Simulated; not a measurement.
Relaxation of [CH3]+ (intended: bonds C1–H2, C1–H3, C1–H4; every atom displaced at random, sigma 0.30 A). Method: frozen-core CCSD(T)/def2-TZVP, restricted as run.

Input:
```yaml
crystal:
  periodic: [false, false, false]
  atoms:
    - { symbol: C, position_ang: [0.2718, 0.2709, 0.3511] }
    - { symbol: H, position_ang: [1.3223, -0.2028, -0.4248] }
    - { symbol: H, position_ang: [-0.8333, -0.9559, -0.3869] }
    - { symbol: H, position_ang: [-0.7608, 0.8878, 0.4606] }
basis:
  gaussian: { orbitals: def2-TZVP }
correlation:
  method: ccsd_t
scf:
  omitted_lower_state_checks: [cluster_reference, increment]
total_charge: 1
magnetization:
  spin_polarized: false
relax:
  f_tol: 0.004
  max_steps: 150
  escape_saddle: false
```

Output:

```
[...]
these checks for a lower state are left out or cut short: starts, cluster_reference, orbital_swaps, neighbouring_geometries, increment
integrals: 0.01 GiB planned
393 factors; integrals over basis functions are off by at most 5.1e-4 eV
mean field: 0.05 GiB planned
mean field evaluation 32: about -1067.8197 eV, gradient 1.9e-1 eV
mean field -1067.81983184 eV, -39.2416550257 hartree, gradient 2.0e-6 eV, S^2 0.000000; 0 other end points of the search recorded, 0 dependent functions left out
1 core orbitals not correlated
reference -1067.81983184 eV, -39.2416550257 hartree; 3, 3 occupied and 45, 45 virtual orbitals, 393 factors
densities: 0.09 GiB planned
second order -3.43824742 eV of doubles, -0.00000000 eV of singles
coupled cluster: 0.08 GiB planned
cycle   1  -3.90859906 eV  change   -4.7e-1 eV  update   4.1e-2  0.01 s
cycle   2  -4.06813685 eV  change   -1.6e-1 eV  update   1.3e-2  0.01 s
cycle   3  -4.07390758 eV  change   -5.8e-3 eV  update   2.3e-3  0.01 s
cycle   4  -4.07376166 eV  change    1.5e-4 eV  update   4.2e-4  0.01 s
cycle   5  -4.07370249 eV  change    5.9e-5 eV  update   8.8e-5  0.01 s
cycle   6  -4.07371857 eV  change   -1.6e-5 eV  update   1.6e-5  0.01 s
cycle   7  -4.07372066 eV  change   -2.1e-6 eV  update   3.9e-6  0.01 s
perturbative tasks: 0 of 56
perturbative tasks: 32 of 56
perturbative correction -0.08126884 eV, -0.0029865748 hartree
the calculation of the forces begins
relax step   4: F+E_penalty+E_count = -1071.97482134 eV  Δ(F+E_penalty+E_count) = -8.902e-1 eV  max|allowed force component| = 1.416e0 eV/Å  Δτ_max = 0.1783 Å  (31 SCF iters, accepted)
these checks for a lower state are left out or cut short: starts, cluster_reference, orbital_swaps, neighbouring_geometries, increment
integrals: 0.01 GiB planned
393 factors; integrals over basis functions are off by at most 4.9e-4 eV
mean field: 0.05 GiB planned
mean field -1067.95788228 eV, -39.2467282858 hartree, gradient 1.9e-6 eV, S^2 0.000000; 0 other end points of the search recorded, 0 dependent functions left out
1 core orbitals not correlated
reference -1067.95788228 eV, -39.2467282858 hartree; 3, 3 occupied and 45, 45 virtual orbitals, 393 factors
densities: 0.09 GiB planned
second order -3.40378730 eV of doubles, -0.00000000 eV of singles
coupled cluster: 0.08 GiB planned
cycle   1  -3.87033749 eV  change   -4.7e-1 eV  update   4.0e-2  0.01 s
cycle   2  -4.02348628 eV  change   -1.5e-1 eV  update   1.3e-2  0.01 s
cycle   3  -4.02832887 eV  change   -4.8e-3 eV  update   2.1e-3  0.01 s
cycle   4  -4.02813415 eV  change    1.9e-4 eV  update   3.8e-4  0.01 s
cycle   5  -4.02806541 eV  change    6.9e-5 eV  update   8.0e-5  0.01 s
cycle   6  -4.02807765 eV  change   -1.2e-5 eV  update   1.4e-5  0.01 s
cycle   7  -4.02807867 eV  change   -1.0e-6 eV  update   3.4e-6  0.01 s
perturbative tasks: 0 of 56
perturbative tasks: 32 of 56
perturbative correction -0.07696717 eV, -0.0028284912 hartree
the calculation of the forces begins
relax step   5: F+E_penalty+E_count = -1072.06292811 eV  Δ(F+E_penalty+E_count) = -8.811e-2 eV  max|allowed force component| = 2.846e-1 eV/Å  Δτ_max = 0.0365 Å  (26 SCF iters, accepted)
these checks for a lower state are left out or cut short: starts, cluster_reference, orbital_swaps, neighbouring_geometries, increment
integrals: 0.01 GiB planned
393 factors; integrals over basis functions are off by at most 4.9e-4 eV
mean field: 0.05 GiB planned
mean field -1067.97363099 eV, -39.2473070404 hartree, gradient 1.7e-6 eV, S^2 0.000000; 0 other end points of the search recorded, 0 dependent functions left out
1 core orbitals not correlated
reference -1067.97363099 eV, -39.2473070404 hartree; 3, 3 occupied and 45, 45 virtual orbitals, 393 factors
densities: 0.09 GiB planned
second order -3.39561503 eV of doubles, -0.00000000 eV of singles
coupled cluster: 0.08 GiB planned
cycle   1  -3.86121368 eV  change   -4.7e-1 eV  update   3.9e-2  0.01 s
cycle   2  -4.01286025 eV  change   -1.5e-1 eV  update   1.3e-2  0.01 s
cycle   3  -4.01749162 eV  change   -4.6e-3 eV  update   2.1e-3  0.01 s
cycle   4  -4.01728668 eV  change    2.0e-4 eV  update   3.7e-4  0.01 s
cycle   5  -4.01721615 eV  change    7.1e-5 eV  update   7.9e-5  0.01 s
cycle   6  -4.01722759 eV  change   -1.1e-5 eV  update   1.4e-5  0.01 s
cycle   7  -4.01722838 eV  change   -7.9e-7 eV  update   3.9e-6  0.01 s
perturbative tasks: 0 of 56
perturbative tasks: 32 of 56
perturbative correction -0.07595015 eV, -0.0027911166 hartree
the calculation of the forces begins
relax step   6: F+E_penalty+E_count = -1072.06680953 eV  Δ(F+E_penalty+E_count) = -3.881e-3 eV  max|allowed force component| = 7.391e-3 eV/Å  Δτ_max = 0.0092 Å  (27 SCF iters, accepted)
these checks for a lower state are left out or cut short: starts, cluster_reference, orbital_swaps, neighbouring_geometries, increment
integrals: 0.01 GiB planned
393 factors; integrals over basis functions are off by at most 4.9e-4 eV
mean field: 0.05 GiB planned
mean field -1067.97358025 eV, -39.2473051757 hartree, gradient 1.4e-6 eV, S^2 0.000000; 0 other end points of the search recorded, 0 dependent functions left out
1 core orbitals not correlated
reference -1067.97358025 eV, -39.2473051757 hartree; 3, 3 occupied and 45, 45 virtual orbitals, 393 factors
densities: 0.09 GiB planned
second order -3.39565080 eV of doubles, -0.00000000 eV of singles
coupled cluster: 0.08 GiB planned
cycle   1  -3.86125359 eV  change   -4.7e-1 eV  update   3.9e-2  0.01 s
cycle   2  -4.01290741 eV  change   -1.5e-1 eV  update   1.3e-2  0.01 s
cycle   3  -4.01753912 eV  change   -4.6e-3 eV  update   2.1e-3  0.01 s
cycle   4  -4.01733373 eV  change    2.1e-4 eV  update   3.7e-4  0.01 s
cycle   5  -4.01726348 eV  change    7.0e-5 eV  update   7.9e-5  0.01 s
cycle   6  -4.01727494 eV  change   -1.1e-5 eV  update   1.4e-5  0.01 s
cycle   7  -4.01727586 eV  change   -9.2e-7 eV  update   3.9e-6  0.01 s
perturbative tasks: 0 of 56
perturbative tasks: 32 of 56
perturbative correction -0.07595460 eV, -0.0027912802 hartree
the calculation of the forces begins
relax step   7: F+E_penalty+E_count = -1072.06681071 eV  Δ(F+E_penalty+E_count) = -1.185e-6 eV  max|allowed force component| = 4.421e-5 eV/Å  Δτ_max = 0.0002 Å  (18 SCF iters, accepted)
these checks for a lower state are left out or cut short: cluster_reference, increment
integrals: 0.01 GiB planned
393 factors; integrals over basis functions are off by at most 4.9e-4 eV
mean field: 0.05 GiB planned
mean field evaluation 64: about -1067.9713 eV, gradient 7.6e-1 eV
mean field -1067.97358025 eV, -39.2473051757 hartree, gradient 1.4e-6 eV, S^2 0.000000; 1 other end points of the search recorded, 0 dependent functions left out
1 core orbitals not correlated
reference -1067.97358025 eV, -39.2473051757 hartree; 3, 3 occupied and 45, 45 virtual orbitals, 393 factors
densities: 0.09 GiB planned
second order -3.39565080 eV of doubles, -0.00000000 eV of singles
coupled cluster: 0.08 GiB planned
cycle   1  -3.86125360 eV  change   -4.7e-1 eV  update   3.9e-2  0.01 s
cycle   2  -4.01290736 eV  change   -1.5e-1 eV  update   1.3e-2  0.01 s
cycle   3  -4.01753912 eV  change   -4.6e-3 eV  update   2.1e-3  0.01 s
cycle   4  -4.01733375 eV  change    2.1e-4 eV  update   3.7e-4  0.01 s
cycle   5  -4.01726349 eV  change    7.0e-5 eV  update   7.9e-5  0.01 s
cycle   6  -4.01727494 eV  change   -1.1e-5 eV  update   1.4e-5  0.01 s
cycle   7  -4.01727584 eV  change   -9.0e-7 eV  update   3.9e-6  0.01 s
perturbative tasks: 0 of 56
perturbative tasks: 32 of 56
perturbative correction -0.07595460 eV, -0.0027912801 hartree
the calculation of the forces begins
Total energy: -1072.06681069 eV, -39.3977286199 hartree
Atom 0 at     0.000000     0.000001    -0.000001 Å, force     0.000000    -0.000044     0.000003 eV/Å
Atom 1 at     1.074605    -0.028681    -0.195317 Å, force     0.000003     0.000006    -0.000006 eV/Å
Atom 2 at    -0.632230    -0.839328    -0.299264 Å, force     0.000005     0.000008    -0.000005 eV/Å
Atom 3 at    -0.442375     0.868008     0.494581 Å, force    -0.000008     0.000030     0.000008 eV/Å
Dipole moment:    -0.000000    -0.000000    -0.000000 e Å
Checks for a lower state left out: cluster_reference, increment
```

Vibrations at the relaxed geometry, end of the output:

```
cycle   3  -4.01796330 eV  change   -4.6e-3 eV  update   2.1e-3  0.02 s
cycle   4  -4.01775875 eV  change    2.0e-4 eV  update   3.7e-4  0.01 s
cycle   5  -4.01768831 eV  change    7.0e-5 eV  update   7.9e-5  0.01 s
cycle   6  -4.01769965 eV  change   -1.1e-5 eV  update   1.4e-5  0.01 s
cycle   7  -4.01770055 eV  change   -9.0e-7 eV  update   3.8e-6  0.01 s
perturbative tasks: 0 of 56
perturbative tasks: 32 of 56
perturbative correction -0.07599427 eV, -0.0027927379 hartree
the calculation of the forces begins
Total energy: -1072.06681279 eV, -39.3977286972 hartree
Atom 0 at     0.000000     0.000001    -0.000001 Å, force     0.000001    -0.000000    -0.000000 eV/Å
Atom 1 at     1.074605    -0.028681    -0.195317 Å, force     0.000009    -0.000000    -0.000002 eV/Å
Atom 2 at    -0.632229    -0.839329    -0.299264 Å, force    -0.000007    -0.000014    -0.000006 eV/Å
Atom 3 at    -0.442375     0.868008     0.494581 Å, force    -0.000003     0.000014     0.000008 eV/Å
Dipole moment:    -0.000000     0.000000     0.000000 e Å
Vibrations: 1423.11 1423.11 1423.45 3034.25 3235.30 3235.30 cm⁻¹, zero-point energy 0.853911 eV
Checks for a lower state left out: cluster_reference, increment
```

Outcome: the intended bonds are there; minimum. Bonds are judged by distance (1.2 times the sum of covalent radii, 1.32 for bridging hydrogen, 1.5 where pieces are held stiffly; atoms across a flat four-ring of two O, N, S or halogen bridges, and doubly bridged s-block atoms, are not joined).
